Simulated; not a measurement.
## Rhombohedral A7 As: band gap by level of theory

No measured gap is used here.

```tsv
level (code)	value (eV)	cell (Å³/atom)
LDA	0.00	21.52
PBE	0.00	21.52
r²SCAN	0.00	21.52
PBE0	0.00	21.52
Hartree–Fock	7.54 (indirect)	42.62
```

Computed values are for a static lattice. Spin–orbit coupling is included only where a level's name says +SOC; with heavier elements it mostly lowers gaps and can invert bands. A gap of zero means that the bands touch or overlap; how far they overlap is not shown.  PBE0: the run warned that the count of filled bands differs between k points. Hartree–Fock: without a dispersion term, the layers drift far apart on relaxation, so its gap is that of nearly separate arsenic layers and not of the bulk semimetal; the step from the other rows mixes the change of level with that of structure. Values are at the measured cell; Hartree–Fock at the level's own equilibrium cell. Cutoffs and k meshes differ between the levels. The program's density-functional and Hartree–Fock values are scalar-relativistic unless marked +SOC, with PAW data made under PBE.

The program is a quantum-chemistry and plane-wave code.
